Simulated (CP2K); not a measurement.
# [S2]−: RM1

What is the energy change on altering one bond length of [S2]− at RM1? 

The calculation is run with CP2K 2026.2.

2 further runs of the same task are left out: 1 that didn't finish, 1 set aside as unsound or not needed.

## (1) Starting point

The species is [S2]− (2 atoms), meant as a doublet with charge -1. Geometry: relaxed at GFN2-xTB.

Bond lengths: S1–S2 1.977 Å.

## (2) Energy and forces at RM1

The input, molecule.xyz:

```xyz
2

S      0.678550    -0.576410    -0.430000
S     -0.678550     0.576410     0.430000
```

The input, run.inp:

```
&GLOBAL
  PROJECT_NAME run
  RUN_TYPE ENERGY_FORCE
  PRINT_LEVEL MEDIUM
&END GLOBAL

&FORCE_EVAL
  METHOD QUICKSTEP
  &DFT
    CHARGE -1
    MULTIPLICITY 2
    UKS T
    &QS
      METHOD RM1
      EPS_DEFAULT 1.0E-10
      &SE
        &COULOMB
          CUTOFF [angstrom] 50
          RC_RANGE [angstrom] 0
        &END COULOMB
        &EXCHANGE
          CUTOFF [angstrom] 50
          RC_RANGE [angstrom] 0
        &END EXCHANGE
      &END SE
    &END QS
    &POISSON
      PERIODIC NONE
      POISSON_SOLVER ANALYTIC
    &END POISSON
    &SCF
      SCF_GUESS ATOMIC
      EPS_SCF 1.0E-06
      MAX_SCF 100
      &DIAGONALIZATION
        ALGORITHM STANDARD
      &END DIAGONALIZATION
      &MIXING
        METHOD DIRECT_P_MIXING
        ALPHA 0.4
      &END MIXING
    &END SCF
    # extra output
    &PRINT
      &MOMENTS
        PERIODIC F
        REFERENCE COM
        MAX_MOMENT 1
      &END MOMENTS
      &MO ON
        ENERGIES T
        OCCUPATION_NUMBERS T
        NDIGITS 6
        &EACH
          QS_SCF 0
        &END EACH
        ADD_LAST NUMERIC
      &END MO
      &HIRSHFELD OFF
      &END HIRSHFELD
    &END PRINT
  &END DFT
  &SUBSYS
    &CELL
      ABC 17.4 17.2 16.9
      PERIODIC NONE
    &END CELL
    &TOPOLOGY
      COORD_FILE_NAME molecule.xyz
      COORD_FILE_FORMAT XYZ
      &CENTER_COORDINATES
      &END CENTER_COORDINATES
    &END TOPOLOGY
  &END SUBSYS
  # extra output
  &PRINT
    &FORCES ON
    &END FORCES
  &END PRINT
&END FORCE_EVAL
```

Started as:

```bash
$ OMP_NUM_THREADS=1 cp2k.psmp -i run.inp > run.out 2>&1
```

Log:

```text
CP2K| version string:                                       CP2K version 2026.2
[...]
 GLOBAL| Method name                                                        CP2K
[...]
 GLOBAL| Run type                                                   ENERGY_FORCE
[...]
                             - Atoms:                                          2
[...]
                             - Spherical basis functions:                      8
[...]
 Number of electrons:                                                          7
[...]
     1 P_Mix/Diag. 0.40E+00    0.0     0.36551006       -13.0716820555 -1.31E+01
[...]
    10 DIIS/Diag.  0.16E-06    0.0     0.00000042       -13.8696425856 -7.47E-07
  *** SCF run converged in    10 steps ***
  Core-core repulsion energy [eV]:                            229.83061810507414
  Core Hamiltonian energy [eV]:                              -647.05361043931759
  Two-electron integral energy [eV]:                           79.62164796791106
  Electronic energy [eV]:                                    -607.24278645536208
  Total energy [eV]:                                         -377.41216835028797
  Atomic reference energy [eV]:                               376.53102893672667
  Heat of formation [kcal/mol]:                               -20.31955920291584
[...]
 SE_DIPOLE| Moment [Debye]         -0.00000000       0.00000000       0.00000000
 SE_DIPOLE| Derivative [a.u.]       0.00000000       0.00000000       0.00000000
 ENERGY| Total FORCE_EVAL ( QS ) energy [hartree]            -13.869642585611066
 FORCES| Atomic forces [hartree/bohr]
 FORCES|   Atom     x               y               z               |f|
 FORCES|      1 -1.17662290E-02  9.99509547E-03  7.45630897E-03   1.71447549E-02
 FORCES|      2  1.17662290E-02 -9.99509547E-03 -7.45630897E-03   1.71447549E-02
 FORCES| Sum     0.00000000E+00  0.00000000E+00  0.00000000E+00
 FORCES| Total atomic force                                       0.00000000E+00
[...]
```

Wall time 0.92 s (1 thread of Intel Xeon 6975P-C (Granite Rapids), shared host); peak memory 0.18 GiB.

## (3) The distorted shape at the same level

The input, molecule.xyz:

```xyz
2

S      0.665596    -0.576602    -0.405177
S     -0.667462     0.552896     0.420135
```

The input, gas.inp:

```
&GLOBAL
 PROJECT gas
 RUN_TYPE ENERGY_FORCE
 PRINT_LEVEL MEDIUM
&END
&FORCE_EVAL
 METHOD Quickstep
 &DFT
  CHARGE -1
  MULTIPLICITY 2
  UKS T
  &QS
   METHOD RM1
   EPS_DEFAULT 1.0E-10
   &SE
    &COULOMB
     CUTOFF [angstrom] 50
     RC_RANGE [angstrom] 0
    &END
    &EXCHANGE
     CUTOFF [angstrom] 50
     RC_RANGE [angstrom] 0
    &END
   &END
  &END
  &POISSON
   PERIODIC NONE
   POISSON_SOLVER ANALYTIC
  &END
  &SCF
   SCF_GUESS ATOMIC
   EPS_SCF 1.0E-06
   MAX_SCF 100
   &DIAGONALIZATION
    ALGORITHM STANDARD
   &END
   &MIXING
    METHOD DIRECT_P_MIXING
    ALPHA 0.4
   &END
  &END
  &PRINT
   &MOMENTS
    PERIODIC F
    REFERENCE COM
    MAX_MOMENT 1
   &END
   &MO ON
    ENERGIES T
    OCCUPATION_NUMBERS T
    NDIGITS 6
    &EACH
     QS_SCF 0
    &END
    ADD_LAST NUMERIC
   &END
   &HIRSHFELD OFF
   &END
  &END
 &END
 &SUBSYS
  &CELL
   ABC 17.3 17.1 16.8
   PERIODIC NONE
  &END
  &TOPOLOGY
   COORD_FILE_NAME molecule.xyz
   COORD_FILE_FORMAT XYZ
   &CENTER_COORDINATES
   &END
  &END
 &END
 &PRINT
  &FORCES ON
  &END
 &END
&END
```

Started as:

```bash
$ OMP_NUM_THREADS=1 cp2k.psmp -i gas.inp -o gas.out
```

Log:

```text
CP2K| version string:                                       CP2K version 2026.2
[...]
 GLOBAL| Method name                                                        CP2K
[...]
 GLOBAL| Run type                                                   ENERGY_FORCE
[...]
                             - Atoms:                                          2
[...]
                             - Spherical basis functions:                      8
[...]
 Number of electrons:                                                          7
[...]
     1 P_Mix/Diag. 0.40E+00    0.0     0.44097461       -13.0590380444 -1.31E+01
[...]
    10 DIIS/Diag.  0.17E-06    0.0     0.00000046       -13.8701364490 -7.94E-07
  *** SCF run converged in    10 steps ***
  Core-core repulsion energy [eV]:                            234.15534189886904
  Core Hamiltonian energy [eV]:                              -647.37073553493462
  Two-electron integral energy [eV]:                           71.57957315981621
  Electronic energy [eV]:                                    -611.58094895502654
  Total energy [eV]:                                         -377.42560705615756
  Atomic reference energy [eV]:                               376.53102893672667
  Heat of formation [kcal/mol]:                               -20.62946314697398
[...]
 SE_DIPOLE| Moment [Debye]          0.00000000      -0.00000000      -0.00000000
 SE_DIPOLE| Derivative [a.u.]       0.00000000       0.00000000       0.00000000
 ENERGY| Total FORCE_EVAL ( QS ) energy [hartree]            -13.870136448986177
 FORCES| Atomic forces [hartree/bohr]
 FORCES|   Atom     x               y               z               |f|
 FORCES|      1  4.24551115E-03 -3.59721509E-03 -2.62844625E-03   6.15410847E-03
 FORCES|      2 -4.24551115E-03  3.59721509E-03  2.62844625E-03   6.15410847E-03
 FORCES| Sum     0.00000000E+00  0.00000000E+00  0.00000000E+00
 FORCES| Total atomic force                                       0.00000000E+00
[...]
```

Run time: 0.85 s. Hardware: 1 thread of Intel Xeon 6975P-C (Granite Rapids), shared host; peak memory 0.18 GiB.

## (4) What came out

At RM1:

| quantity | value |
| --- | --- |
| first shape: total energy | -13.86964 Eh |
| first shape: HOMO energy (highest over α and β) | -2.51 eV |
| first shape: heat of formation at this unrelaxed shape | -20.3 kcal/mol |
| first shape: largest force on an atom | 0.882 eV/Å |
| distorted shape: total energy | -13.87014 Eh |
| distorted shape: HOMO energy (highest over α and β) | -2.40 eV |
| distorted shape: heat of formation | -20.6 kcal/mol |
| distorted shape: largest force on an atom | 0.316 eV/Å |
| energy change with the S1–S2 bond shortened from 1.977 to 1.932 Å | -0.013 eV |

**Reading.** With the S1–S2 bond shortened from 1.977 to 1.932 Å the energy falls by 0.01 eV (0.3 kcal/mol). The first shape isn't relaxed at this level, so the change isn't measured from a minimum. The largest force (first shape) is 0.88 eV/Å: the shape isn't a stationary point for this species at this level.
